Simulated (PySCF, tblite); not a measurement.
# SiNH5: deprotonation

Aim: compute the deprotonation of SiNH5 (`N[SiH3]`).

Computed with tblite 0.8.0 and PySCF 2.14.0 and routines of our own; the level stands in each step. Atoms count from 0.

## Step 1: The system as given

7 atoms, charge 0, multiplicity 1; geometry from: start built from the parent or by distance geometry.

## Step 2: Optimising the geometry with GFN2-xTB

The job: settings as JSON, then the geometry in Å.

```
{"job": {"kind": "relax", "xc": "GFN2-xTB", "basis": "xTB"}, "charge": 0, "multiplicity": 1}
N      1.053700    -0.132200     0.016900
Si    -0.685400     0.133900    -0.028400
H      1.691600     0.656800    -0.015600
H      1.412100    -1.053800    -0.013400
H     -1.225400    -0.365500     1.293800
H     -0.988300     1.530000    -0.258300
H     -1.251700    -0.759400    -1.049200
```

The run is started by

```
$ OMP_NUM_THREADS=1 python redox_run.py task.json out
```

The driver reads the jobs from task.json and runs them one after another.

Standard output:

```text
step      E/eV     max force
  0    -196.09479    2.171
  1    -196.15888    0.945
  2    -196.17802    0.483
  3    -196.18813    0.295
  4    -196.19137    0.200
  5    -196.19473    0.147
  6    -196.19585    0.138
  7    -196.19911    0.141
  8    -196.20013    0.114
  9    -196.20112    0.096
 10    -196.20221    0.120
 11    -196.20388    0.169
 12    -196.20559    0.166
 13    -196.20699    0.108
 14    -196.20835    0.139
 15    -196.21048    0.193
 16    -196.21336    0.230
 17    -196.21634    0.206
 18    -196.21885    0.193
 19    -196.22071    0.195
 20    -196.22298    0.220
 21    -196.22632    0.230
 22    -196.23112    0.113
 23    -196.23176    0.081
 24    -196.23214    0.058
 25    -196.23257    0.068
 26    -196.23356    0.093
 27    -196.23463    0.100
 28    -196.23532    0.088
 29    -196.23558    0.044
 30    -196.23572    0.043
 31    -196.23589    0.064
 32    -196.23626    0.104
 33    -196.23729    0.186
 34    -196.23842    0.229
 35    -196.24013    0.219
 36    -196.24185    0.119
 37    -196.24264    0.055
 38    -196.24289    0.055
 39    -196.24303    0.055
 40    -196.24324    0.049
 41    -196.24343    0.071
 42    -196.24373    0.064
 43    -196.24390    0.071
 44    -196.24406    0.032
 45    -196.24412    0.017
 46    -196.24414    0.016
 47    -196.24416    0.014
 48    -196.24419    0.016
 49    -196.24422    0.025
 50    -196.24424    0.020
 51    -196.24425    0.009
```

The steps of the relaxation: (not every step is listed)

| step | energy from step 0 (eV) | largest force (eV/Å) |
| --- | --- | --- |
| 0 | 0.0000 | 2.1714 |
| 1 | -0.0641 | 0.9448 |
| 2 | -0.0832 | 0.4827 |
| 3 | -0.0933 | 0.2946 |
| 4 | -0.0966 | 0.1996 |
| 5 | -0.0999 | 0.1475 |
| 6 | -0.1011 | 0.1385 |
| 7 | -0.1043 | 0.1412 |
| 8 | -0.1053 | 0.1145 |
| 11 | -0.1091 | 0.1692 |
| 14 | -0.1136 | 0.1391 |
| 17 | -0.1216 | 0.2056 |
| 20 | -0.1282 | 0.2202 |
| 23 | -0.1370 | 0.0808 |
| 26 | -0.1388 | 0.0932 |
| 29 | -0.1408 | 0.0436 |
| 32 | -0.1415 | 0.1037 |
| 35 | -0.1453 | 0.2191 |
| 38 | -0.1481 | 0.0549 |
| 41 | -0.1486 | 0.0711 |
| 44 | -0.1493 | 0.0315 |
| 46 | -0.1493 | 0.0156 |
| 47 | -0.1494 | 0.0139 |
| 48 | -0.1494 | 0.0163 |
| 49 | -0.1494 | 0.0250 |
| 50 | -0.1495 | 0.0201 |
| 51 | -0.1495 | 0.0091 |

Distances of close pairs at the start and the end, largest changes first:

| bond | before (Å) | after (Å) | change (Å) |
| --- | --- | --- | --- |
| Si1–H4 | 1.513 | 1.472 | -0.041 |
| N0–Si1 | 1.760 | 1.723 | -0.037 |
| N0–H3 | 0.989 | 1.008 | +0.018 |
| Si1–H5 | 1.447 | 1.461 | +0.014 |
| Si1–H6 | 1.470 | 1.461 | -0.009 |
| N0–H2 | 1.015 | 1.007 | -0.008 |

The final coordinates are the input of the step that follows.

## Step 3: Harmonic vibrations with GFN2-xTB

The job: settings as JSON, then the geometry in Å.

```
{"job": {"kind": "ir", "xc": "GFN2-xTB", "basis": "xTB"}, "charge": 0, "multiplicity": 1}
N      1.028525    -0.076191    -0.193708
Si    -0.677048     0.089742    -0.013602
H      1.630573     0.568516     0.292620
H      1.430213    -0.999636    -0.161413
H     -1.203035    -0.232262     1.322985
H     -0.952163     1.493005    -0.311444
H     -1.250397    -0.833365    -0.989593
```

Standard output:

```text
mode    cm-1     km/mol
  1     227.9     10.99
  2     525.3     94.29
  3     570.0     55.11
  4     579.5    183.22
  5     758.4    235.34
  6     809.4     22.83
  7     812.9    256.68
  8     842.7    265.82
  9     900.3    199.54
 10    1533.6     41.08
 11    2176.9    422.57
 12    2279.9    152.50
 13    2281.5    446.07
 14    3474.2      1.22
 15    3506.1      1.84
ZPE 127.273  H(298)-E 140.971  G(298)-E 62.550 kJ/mol  S 263.03 J/(mol K)
```

The strongest bands and the atoms that carry them (share of the mass-weighted mode):

| cm⁻¹ | km/mol | atoms |
| --- | --- | --- |
| 580 | 183.2 | H4 42 %, N0 15 %, H6 13 %, H5 11 % |
| 758 | 235.3 | H6 47 %, H5 47 % |
| 813 | 256.7 | H4 34 %, H6 31 %, H5 29 % |
| 843 | 265.8 | H4 24 %, H2 24 %, H3 24 % |
| 900 | 199.5 | N0 49 %, Si1 38 % |
| 2177 | 422.6 | H4 94 % |
| 2280 | 152.5 | H5 53 %, H6 43 % |
| 2282 | 446.1 | H6 53 %, H5 43 % |

## Step 4: Optimising the geometry at PBE0-D3(BJ)/ma-def2-SVP

Settings changed since step 3:

```diff
@@ -1,2 +1,2 @@
-{"job": {"kind": "ir", "xc": "GFN2-xTB", "basis": "xTB"}, "charge": 0, "multiplicity": 1}
+{"job": {"xc": "PBE0", "basis": "ma-def2-SVP", "d3": "d3bj", "grid": 1, "kind": "geom"}, "charge": 0, "multiplicity": 1}
 N      1.028525    -0.076191    -0.193708
```

Standard output:

```text
step   0  E = -346.94162571  max force = 0.011061
step   1  E = -346.94361688  max force = 0.002965
step   2  E = -346.94368442  max force = 0.000780
step   3  E = -346.94369854  max force = 0.000376
optimisation converged
```

Wall time 5 s (1 thread of Intel Xeon Platinum 8259CL at 2.50GHz, shared host).

Step by step:

| step | energy from step 0 (eV) | largest force component (eV/Å) |
| --- | --- | --- |
| 0 | 0.0000 | 0.5688 |
| 1 | -0.0542 | 0.1525 |
| 2 | -0.0560 | 0.0401 |
| 3 | -0.0564 | 0.0193 |

Distances of close pairs at the start and the end, largest changes first:

| bond | before (Å) | after (Å) | change (Å) |
| --- | --- | --- | --- |
| Si1–H6 | 1.461 | 1.493 | +0.032 |
| Si1–H5 | 1.461 | 1.493 | +0.032 |
| Si1–H4 | 1.472 | 1.501 | +0.029 |
| N0–Si1 | 1.723 | 1.738 | +0.015 |
| N0–H2 | 1.007 | 1.013 | +0.006 |
| N0–H3 | 1.008 | 1.013 | +0.006 |

The end geometry stands in the next job.

| at the end point | value |
| --- | --- |
| point group (found at 0.08 Å tolerance) | Cs |
| rotational constants (GHz, main isotopes) | 67.879, 12.479, 12.049 |
| dipole moment (D) | 1.20 |

## Step 5: Harmonic vibrations (SiNH5): PBE0-D3(BJ)/ma-def2-SVP

The job: settings as JSON, then the geometry in Å.

```
{"job": {"xc": "PBE0", "basis": "ma-def2-SVP", "d3": "d3bj", "grid": 2, "kind": "hessian"}, "charge": 0, "multiplicity": 1}
N      1.055517    -0.092429    -0.157502
Si    -0.666515     0.088816    -0.011519
H      1.681413     0.577487     0.274322
H      1.476179    -1.013962    -0.184520
H     -1.235557    -0.229979     1.340566
H     -1.001407     1.510654    -0.318345
H     -1.305909    -0.830285    -0.998581
```

Standard output:

```text
coarse grid: 5792 points
cycle   1  E = -346.8767759900  dE = -1.246e-01  |g| = 3.609e-01  |ddm| = 2.251e+00
cycle   2  E = -346.8472719861  dE =  2.950e-02  |g| = 5.077e-01  |ddm| = 7.010e-01
cycle   3  E = -346.9055062901  dE = -5.823e-02  |g| = 2.677e-02  |ddm| = 3.933e-01
cycle   4  E = -346.9057115275  dE = -2.052e-04  |g| = 3.263e-03  |ddm| = 3.997e-02
cycle   5  E = -346.9057144331  dE = -2.906e-06  |g| = 4.291e-04  |ddm| = 6.842e-03
final grid: 49784 points
cycle   6  E = -346.9436761786  dE = -4.349e-06  |g| = 4.882e-03  |ddm| = 1.341e-02
cycle   7  E = -346.9436700707  dE =  6.108e-06  |g| = 7.190e-03  |ddm| = 8.104e-03
cycle   8  E = -346.9436814569  dE = -1.139e-05  |g| = 8.415e-05  |ddm| = 4.950e-03
cycle   9  E = -346.9436814596  dE = -2.603e-09  |g| = 2.922e-05  |ddm| = 2.075e-04
cycle  10  E = -346.9436814598  dE = -2.582e-10  |g| = 5.487e-06  |ddm| = 5.677e-05
cycle  11  E = -346.9436814598  dE = -1.160e-11  |g| = 8.626e-07  |ddm| = 7.604e-06
converged SCF energy = -346.9436814598

mode    cm-1
  1     162.1
  2     365.8
  3     611.7
  4     699.3
  5     837.8
  6     903.4
  7     916.9
  8     972.6
  9     975.0
 10    1550.5
 11    2189.3
 12    2240.5
 13    2246.1
 14    3625.9
 15    3726.2
ZPE 131.727  H(298)-E 145.559  G(298)-E 66.362 kJ/mol  S 265.63 J/(mol K)
```

It took 30 s on 1 thread of Intel Xeon Platinum 8259CL at 2.50GHz, shared host; peak memory 0.87 GiB.

Zero-point energy 131.73 kJ/mol (xTB gave 127.27).

## Step 6: Single point (SiNH5): M06-2X/ma-def2-TZVP

Geometry: PBE0-D3(BJ)/ma-def2-SVP.

Settings changed since step 5:

```diff
@@ -1,2 +1,2 @@
-{"job": {"xc": "PBE0", "basis": "ma-def2-SVP", "d3": "d3bj", "grid": 2, "kind": "hessian"}, "charge": 0, "multiplicity": 1}
+{"job": {"kind": "sp", "xc": "M06-2X", "basis": "ma-def2-TZVP", "grid": 3}, "charge": 0, "multiplicity": 1}
 N      1.055517    -0.092429    -0.157502
```

Standard output:

```text
coarse grid: 23896 points
cycle   1  E = -347.2231955078  dE = -1.190e-01  |g| = 3.233e-01  |ddm| = 1.691e+00
cycle   2  E = -347.2238755171  dE = -6.800e-04  |g| = 3.397e-01  |ddm| = 4.095e-01
cycle   3  E = -347.2469390131  dE = -2.306e-02  |g| = 3.242e-02  |ddm| = 1.890e-01
cycle   4  E = -347.2471859109  dE = -2.469e-04  |g| = 6.609e-03  |ddm| = 2.609e-02
cycle   5  E = -347.2471955175  dE = -9.607e-06  |g| = 7.985e-04  |ddm| = 5.269e-03
final grid: 82128 points
cycle   6  E = -347.2469730526  dE = -4.612e-06  |g| = 1.146e-03  |ddm| = 6.351e-03
cycle   7  E = -347.2469732251  dE = -1.725e-07  |g| = 6.902e-04  |ddm| = 1.169e-03
cycle   8  E = -347.2469732954  dE = -7.033e-08  |g| = 2.386e-04  |ddm| = 4.530e-04
cycle   9  E = -347.2469733076  dE = -1.219e-08  |g| = 6.423e-05  |ddm| = 1.522e-04
cycle  10  E = -347.2469733088  dE = -1.143e-09  |g| = 7.591e-06  |ddm| = 6.092e-05
converged SCF energy = -347.2469733088
```

Wall time 5 s (1 thread of Intel Xeon Platinum 8259CL at 2.50GHz, shared host).

## Step 7: Geometry optimisation with GFN2-xTB

This step treats SiNH₄−, `[NH-][SiH3]`.

The job: settings as JSON, then the geometry in Å.

```
{"job": {"kind": "relax", "xc": "GFN2-xTB", "basis": "xTB"}, "charge": -1, "multiplicity": 1}
N      1.071800    -0.098500    -0.162800
Si    -0.677200     0.097500    -0.034500
H      1.493600    -1.021600    -0.181300
H     -1.238100    -0.215400     1.320000
H     -1.004600     1.506800    -0.307000
H     -1.316900    -0.832000    -1.007400
```

Standard output:

```text
step      E/eV     max force
  0    -186.31246    5.038
  1    -186.62524    1.301
  2    -186.66777    0.941
  3    -186.69410    0.808
  4    -186.71342    0.568
  5    -186.72738    0.228
  6    -186.73030    0.170
  7    -186.73475    0.149
  8    -186.73595    0.141
  9    -186.73903    0.145
 10    -186.74000    0.129
 11    -186.74130    0.122
 12    -186.74219    0.104
 13    -186.74315    0.110
 14    -186.74374    0.094
 15    -186.74417    0.058
 16    -186.74460    0.090
 17    -186.74531    0.101
 18    -186.74604    0.081
 19    -186.74638    0.052
 20    -186.74654    0.042
 21    -186.74672    0.064
 22    -186.74698    0.079
 23    -186.74734    0.095
 24    -186.74764    0.072
 25    -186.74780    0.031
 26    -186.74784    0.014
 27    -186.74785    0.013
 28    -186.74787    0.014
 29    -186.74789    0.019
 30    -186.74791    0.017
 31    -186.74793    0.009
```

The steps of the relaxation:

| step | energy from step 0 (eV) | largest force (eV/Å) |
| --- | --- | --- |
| 0 | 0.0000 | 5.0385 |
| 1 | -0.3128 | 1.3009 |
| 2 | -0.3553 | 0.9412 |
| 3 | -0.3816 | 0.8077 |
| 4 | -0.4010 | 0.5676 |
| 5 | -0.4149 | 0.2278 |
| 6 | -0.4178 | 0.1699 |
| 7 | -0.4223 | 0.1493 |
| 8 | -0.4235 | 0.1413 |
| 9 | -0.4266 | 0.1448 |
| 10 | -0.4275 | 0.1288 |
| 11 | -0.4288 | 0.1218 |
| 12 | -0.4297 | 0.1044 |
| 13 | -0.4307 | 0.1098 |
| 14 | -0.4313 | 0.0941 |
| 15 | -0.4317 | 0.0582 |
| 16 | -0.4321 | 0.0898 |
| 17 | -0.4329 | 0.1006 |
| 18 | -0.4336 | 0.0813 |
| 19 | -0.4339 | 0.0516 |
| 20 | -0.4341 | 0.0416 |
| 21 | -0.4343 | 0.0643 |
| 22 | -0.4345 | 0.0789 |
| 23 | -0.4349 | 0.0948 |
| 24 | -0.4352 | 0.0718 |
| 25 | -0.4353 | 0.0311 |
| 26 | -0.4354 | 0.0141 |
| 27 | -0.4354 | 0.0132 |
| 28 | -0.4354 | 0.0143 |
| 29 | -0.4354 | 0.0192 |
| 30 | -0.4355 | 0.0166 |
| 31 | -0.4355 | 0.0086 |

Close pairs (by a distance rule), those that changed most:

| bond | before (Å) | after (Å) | change (Å) |
| --- | --- | --- | --- |
| N0–Si1 | 1.765 | 1.648 | -0.117 |
| Si1–H5 | 1.490 | 1.531 | +0.042 |
| Si1–H3 | 1.499 | 1.531 | +0.032 |
| Si1–H4 | 1.472 | 1.497 | +0.025 |
| N0–H2 | 1.015 | 1.020 | +0.005 |

The next job starts from the end point, and lists it.

## Step 8: Infrared spectrum with GFN2-xTB

The job: settings as JSON, then the geometry in Å.

```
{"job": {"kind": "ir", "xc": "GFN2-xTB", "basis": "xTB"}, "charge": -1, "multiplicity": 1}
N      1.080248    -0.048451    -0.222210
Si    -0.556878     0.043840    -0.061393
H      1.486640    -0.970464    -0.065997
H     -1.232509    -0.281983     1.273559
H     -0.968207     1.459917    -0.321290
H     -1.480741    -0.766063    -0.975720
```

Standard output:

```text
mode    cm-1     km/mol
  1     318.5     44.26
  2     590.5    216.58
  3     594.3    152.97
  4     842.8    285.07
  5     879.0    332.03
  6     935.1    143.26
  7     951.8    352.36
  8    1158.0    312.37
  9    1524.4   1073.76
 10    1649.2    786.93
 11    1875.3    650.64
 12    3293.1    162.37
ZPE 87.399  H(298)-E 99.864  G(298)-E 23.983 kJ/mol  S 254.51 J/(mol K)
```

Which atoms move in the most intense modes:

| cm⁻¹ | km/mol | atoms |
| --- | --- | --- |
| 590 | 216.6 | H3 39 %, H5 38 %, Si1 12 % |
| 843 | 285.1 | H4 58 %, H3 19 %, H5 19 % |
| 879 | 332.0 | H4 41 %, H5 27 %, H3 26 % |
| 952 | 352.4 | H2 70 % |
| 1158 | 312.4 | N0 58 %, Si1 37 % |
| 1524 | 1073.8 | H5 49 %, H3 48 % |
| 1649 | 786.9 | H3 47 %, H5 45 % |
| 1875 | 650.6 | H4 91 % |

## Step 9: Optimising the geometry at PBE0-D3(BJ)/ma-def2-SVP

This step treats SiNH4−, `[NH-][SiH3]`.

Settings changed since step 8:

```diff
@@ -1,2 +1,2 @@
-{"job": {"kind": "ir", "xc": "GFN2-xTB", "basis": "xTB"}, "charge": -1, "multiplicity": 1}
+{"job": {"xc": "PBE0", "basis": "ma-def2-SVP", "d3": "d3bj", "grid": 1, "kind": "geom"}, "charge": -1, "multiplicity": 1}
 N      1.080248    -0.048451    -0.222210
```

Standard output:

```text
step   0  E = -346.32634601  max force = 0.018414
step   1  E = -346.32732211  max force = 0.007060
step   2  E = -346.32743632  max force = 0.001534
step   3  E = -346.32744274  max force = 0.000150
optimisation converged
```

It took 3.9 s on 1 thread of Intel Xeon Platinum 8259CL at 2.50GHz, shared host.

The steps of the relaxation:

| step | energy from step 0 (eV) | largest force component (eV/Å) |
| --- | --- | --- |
| 0 | 0.0000 | 0.9469 |
| 1 | -0.0266 | 0.3630 |
| 2 | -0.0297 | 0.0789 |
| 3 | -0.0298 | 0.0077 |

Close pairs (by a distance rule), those that changed most:

| bond | before (Å) | after (Å) | change (Å) |
| --- | --- | --- | --- |
| N0–Si1 | 1.648 | 1.674 | +0.026 |
| Si1–H4 | 1.497 | 1.519 | +0.022 |
| Si1–H3 | 1.531 | 1.548 | +0.017 |
| Si1–H5 | 1.531 | 1.548 | +0.016 |
| N0–H2 | 1.020 | 1.022 | +0.002 |

The next job starts from the end point, and lists it.

| at the end point | value |
| --- | --- |
| point group (found at 0.08 Å tolerance) | Cs |
| rotational constants (GHz, main isotopes) | 78.797, 13.999, 13.664 |

## Step 10: Harmonic vibrations (SiNH₄−, [NH-][SiH3], multiplicity 1): PBE0-D3(BJ)/ma-def2-SVP

The job: settings as JSON, then the geometry in Å.

```
{"job": {"xc": "PBE0", "basis": "ma-def2-SVP", "d3": "d3bj", "grid": 2, "kind": "hessian"}, "charge": -1, "multiplicity": 1}
N      1.115279    -0.081474    -0.227184
Si    -0.544961     0.056590    -0.066714
H      1.480584    -1.018813    -0.049238
H     -1.230863    -0.238541     1.289413
H     -1.001302     1.479641    -0.340860
H     -1.492441    -0.759706    -0.978906
```

Standard output:

```text
coarse grid: 5168 points
cycle   1  E = -346.1670850396  dE = -1.121e-01  |g| = 6.603e-01  |ddm| = 2.139e+00
cycle   2  E = -344.4964318043  dE =  1.671e+00  |g| = 1.923e+00  |ddm| = 1.061e+01
cycle   3  E = -346.2696351793  dE = -1.773e+00  |g| = 2.165e-01  |ddm| = 1.056e+01
cycle   4  E = -346.2875395462  dE = -1.790e-02  |g| = 3.437e-02  |ddm| = 4.178e-01
cycle   5  E = -346.2879171036  dE = -3.776e-04  |g| = 5.526e-03  |ddm| = 7.003e-02
cycle   6  E = -346.2879247789  dE = -7.675e-06  |g| = 2.671e-03  |ddm| = 1.182e-02
final grid: 44408 points
cycle   7  E = -346.3274189223  dE = -5.620e-06  |g| = 1.710e-03  |ddm| = 1.374e-02
cycle   8  E = -346.3274187137  dE =  2.086e-07  |g| = 2.039e-03  |ddm| = 4.759e-03
cycle   9  E = -346.3274196982  dE = -9.846e-07  |g| = 6.264e-04  |ddm| = 2.390e-03
cycle  10  E = -346.3274198019  dE = -1.037e-07  |g| = 3.760e-05  |ddm| = 7.363e-04
cycle  11  E = -346.3274198023  dE = -4.300e-10  |g| = 1.289e-05  |ddm| = 9.245e-05
cycle  12  E = -346.3274198024  dE = -5.770e-11  |g| = 2.048e-06  |ddm| = 2.344e-05
converged SCF energy = -346.3274198024

mode    cm-1
  1     281.5
  2     621.6
  3     673.2
  4     794.6
  5     930.4
  6     938.8
  7     964.4
  8    1023.7
  9    1875.8
 10    1941.7
 11    2082.0
 12    3554.4
ZPE 93.799  H(298)-E 106.259  G(298)-E 30.212 kJ/mol  S 255.06 J/(mol K)
```

Wall time 23 s (1 thread of Intel Xeon Platinum 8259CL at 2.50GHz, shared host); peak memory 0.91 GiB.

Zero-point energy 93.80 kJ/mol (xTB gave 87.40).

## Step 11: Single point (SiNH₄−, [NH-][SiH3], multiplicity 1): M06-2X/ma-def2-TZVP

Geometry: PBE0-D3(BJ)/ma-def2-SVP.

The job: settings as JSON, then the geometry in Å.

```
{"job": {"kind": "sp", "xc": "M06-2X", "basis": "ma-def2-TZVP", "grid": 3}, "charge": -1, "multiplicity": 1}
N      1.115279    -0.081474    -0.227184
Si    -0.544961     0.056590    -0.066714
H      1.480584    -1.018813    -0.049238
H     -1.230863    -0.238541     1.289413
H     -1.001302     1.479641    -0.340860
H     -1.492441    -0.759706    -0.978906
```

Standard output:

```text
coarse grid: 21424 points
cycle   1  E = -346.5317142298  dE = -1.523e-01  |g| = 6.090e-01  |ddm| = 1.644e+00
cycle   2  E = -346.3587579777  dE =  1.730e-01  |g| = 1.045e+00  |ddm| = 1.468e+00
cycle   3  E = -346.6330370132  dE = -2.743e-01  |g| = 4.591e-02  |ddm| = 9.912e-01
cycle   4  E = -346.6336309469  dE = -5.939e-04  |g| = 1.495e-02  |ddm| = 7.873e-02
cycle   5  E = -346.6337078878  dE = -7.694e-05  |g| = 3.955e-03  |ddm| = 2.572e-02
cycle   6  E = -346.6337125745  dE = -4.687e-06  |g| = 7.822e-04  |ddm| = 6.165e-03
final grid: 72320 points
cycle   7  E = -346.6335662392  dE = -4.720e-06  |g| = 1.021e-03  |ddm| = 5.674e-03
cycle   8  E = -346.6335663372  dE = -9.806e-08  |g| = 9.851e-04  |ddm| = 1.378e-03
cycle   9  E = -346.6335665251  dE = -1.879e-07  |g| = 3.155e-04  |ddm| = 7.617e-04
cycle  10  E = -346.6335665513  dE = -2.625e-08  |g| = 5.668e-05  |ddm| = 2.914e-04
cycle  11  E = -346.6335665534  dE = -2.086e-09  |g| = 1.141e-05  |ddm| = 1.396e-04
converged SCF energy = -346.6335665534
```

It took 4.1 s on 1 thread of Intel Xeon Platinum 8259CL at 2.50GHz, shared host.

## Step 12: Geometry optimisation with GFN2-xTB

This step treats SiNH₄−, `N[SiH2-]`.

The job: settings as JSON, then the geometry in Å.

```
{"job": {"kind": "relax", "xc": "GFN2-xTB", "basis": "xTB"}, "charge": -1, "multiplicity": 1}
N      1.071800    -0.098500    -0.162800
Si    -0.677200     0.097500    -0.034500
H      1.698900     0.569900     0.277500
H      1.473700    -0.999300    -0.205100
H     -1.004600     1.506800    -0.307000
H     -1.316900    -0.832000    -1.007400
```

Standard output:

```text
step      E/eV     max force
  0    -184.28406    2.198
  1    -184.38928    1.710
  2    -184.56448    1.123
  3    -184.60684    0.803
  4    -184.63744    0.654
  5    -184.66701    0.421
  6    -184.67720    0.328
  7    -184.68474    0.268
  8    -184.69046    0.248
  9    -184.69224    0.123
 10    -184.69263    0.052
 11    -184.69278    0.043
 12    -184.69299    0.062
 13    -184.69314    0.051
 14    -184.69324    0.031
 15    -184.69329    0.030
 16    -184.69333    0.023
 17    -184.69335    0.016
 18    -184.69335    0.007
```

Relaxation path:

| step | energy from step 0 (eV) | largest force (eV/Å) |
| --- | --- | --- |
| 0 | 0.0000 | 2.1977 |
| 1 | -0.1052 | 1.7103 |
| 2 | -0.2804 | 1.1232 |
| 3 | -0.3228 | 0.8031 |
| 4 | -0.3534 | 0.6536 |
| 5 | -0.3829 | 0.4212 |
| 6 | -0.3931 | 0.3284 |
| 7 | -0.4007 | 0.2678 |
| 8 | -0.4064 | 0.2481 |
| 9 | -0.4082 | 0.1235 |
| 10 | -0.4086 | 0.0522 |
| 11 | -0.4087 | 0.0425 |
| 12 | -0.4089 | 0.0621 |
| 13 | -0.4091 | 0.0513 |
| 14 | -0.4092 | 0.0313 |
| 15 | -0.4092 | 0.0300 |
| 16 | -0.4093 | 0.0230 |
| 17 | -0.4093 | 0.0156 |
| 18 | -0.4093 | 0.0069 |

Distances of close pairs at the start and the end, largest changes first:

| bond | before (Å) | after (Å) | change (Å) |
| --- | --- | --- | --- |
| N0–Si1 | 1.765 | 1.829 | +0.064 |
| Si1–H4 | 1.472 | 1.510 | +0.038 |
| N0–H3 | 0.987 | 1.016 | +0.029 |
| Si1–H5 | 1.490 | 1.510 | +0.021 |
| N0–H2 | 1.017 | 1.016 | -0.000 |

The next job starts from the end point, and lists it.

## Step 13: Infrared spectrum with GFN2-xTB

The job: settings as JSON, then the geometry in Å.

```
{"job": {"kind": "ir", "xc": "GFN2-xTB", "basis": "xTB"}, "charge": -1, "multiplicity": 1}
N      1.082597    -0.044603    -0.326241
Si    -0.686334     0.047816     0.128652
H      1.617761     0.543543     0.306680
H      1.416399    -0.990935    -0.164790
H     -0.949562     1.451303    -0.362048
H     -1.235338    -0.762863    -1.021546
```

Standard output:

```text
mode    cm-1     km/mol
  1     151.1     10.06
  2     637.4     94.16
  3     638.6     22.08
  4     719.1    168.56
  5     828.9    211.59
  6     892.8    411.30
  7     904.6     43.42
  8    1635.5    257.35
  9    1657.0    559.34
 10    1662.2   1514.49
 11    3370.9     47.15
 12    3377.4    107.63
ZPE 98.547  H(298)-E 111.649  G(298)-E 33.867 kJ/mol  S 260.88 J/(mol K)
```

Which atoms move in the most intense modes:

| cm⁻¹ | km/mol | atoms |
| --- | --- | --- |
| 637 | 94.2 | N0 56 %, Si1 18 %, H5 17 % |
| 719 | 168.6 | H4 26 %, H5 26 %, Si1 22 %, H2 11 % |
| 829 | 211.6 | H3 30 %, H2 29 %, H4 14 %, H5 13 % |
| 893 | 411.3 | H5 45 %, H4 44 % |
| 1636 | 257.4 | H5 28 %, H2 24 %, H3 24 %, H4 19 % |
| 1657 | 559.3 | H5 52 %, H3 20 %, H2 20 % |
| 1662 | 1514.5 | H4 75 %, H5 17 % |
| 3377 | 107.6 | H2 50 %, H3 42 % |

(Part 1 of 3 ends here.)
